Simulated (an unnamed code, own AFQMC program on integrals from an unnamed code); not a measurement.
**Breaking Al3–N2 in CH$_{5}$AlFN, singlet**

```xyz
9

C    -0.2414    0.6727   -1.0650
N    -0.4855   -0.2859   -0.0102
Al    0.5482   -0.7388    1.3484
F     2.0282    0.0197    1.4793
H    -0.9864    1.4895   -1.0789
H     0.7453    1.1408   -0.9288
H    -0.2429    0.2103   -2.0693
H    -1.3900   -0.7393   -0.1031
H     0.1130   -1.8154    2.4104
```

Products: AlHF (doublet; AlH–F) and CH₄N (doublet; CH3–NH), each relaxed with PBE0/def2-SVP like the molecule; electronic energies without zero-point terms. Determinants: RHF, UHF and UHF in that order.

Basis def2-TZVP. Only valence electrons are correlated. AFQMC by an in-house program on the Cholesky factors that the unnamed code writes for its CCSD(T) run. ph-AFQMC/CISD is guided by a CISD state made of CCSD amplitudes; releasing the constraint for a short imaginary time cuts its bias at the price of noise, slowly where states lie close. Uncertainties: one standard error, sampling alone. The errors of all members are added in quadrature.

No full CI on the walks' own integrals is used here. The released AFQMC energy serves as the reference, which it does only where one determinant dominates, the energy is flat over the last release times and near the phaseless one (40 meV or 2 meV an electron, half that with transition metals). On small molecules, where full CI could be run and the noise was under 10 meV, such values lay within 10 meV of it in 19 cases of 20, a flattering rate, since the rule was set on those same cases; what remains of the bias isn't in the error bar. Each member takes its own surest rung, up to full CI.

Errors are counted within def2-TZVP, not against nature.

Cautions: CH₅AlFN (singlet): the released value is read at 0.60 1/Eh with a noise of 12 meV, more than in the cases checked (meV from the phaseless value at times in 1/Eh: 0 ± 7 at 0.20, -9 ± 9 at 0.40, -12 ± 12 at 0.60).

Reference (AFQMC with the constraint released): 434.2 ± 1.2 kJ/mol.

| level | bond energy (kJ/mol) | error against released AFQMC (kJ/mol) |
| --- | --- | --- |
| HF | 318.1 | -116.1 ± 1.2 |
| MP2 | 459.2 | 25.0 ± 1.2 |
| CCSD | 427.3 | -6.9 ± 1.2 |
| CCSD(T) | 435.1 | 0.9 ± 1.2 |
| ph-AFQMC/CISD | 434.2 ± 0.9 | 0.0 ± 1.5 |

Correlation beyond CCSD(T) changes it by less than twice the noise. The perturbative (T) step is worth +7.8 kJ/mol.

A walk keeps the symmetry of its determinant, which the program's search chose and which needn't be the lowest solution, so a lower state of the same spin and another symmetry isn't excluded. Released energies are given only where the last usable release times agree within the noise; a slower fall can still hide under it.

Timing: 18 timed runs behind this (inputs of 3 to 9 atoms), on 1 to 2 threads of AMD EPYC 7R13 (Zen 3), plus one NVIDIA H100 GPU for 6 of the runs. Of these: PBE/def2-TZVP in the unnamed code (2 runs), 1.2 to 6.5 s each on one thread; PBE0/def2-TZVP in the unnamed code (2 runs), 1.2 to 8 s each on one thread; CCSD(T)/def2-TZVP in the unnamed code (2 runs), 12 to 16 s each on one NVIDIA H100 GPU, with one thread. Each time covers all that its run computed. The hosts and some GPUs were shared, and the unnamed code was a development build.
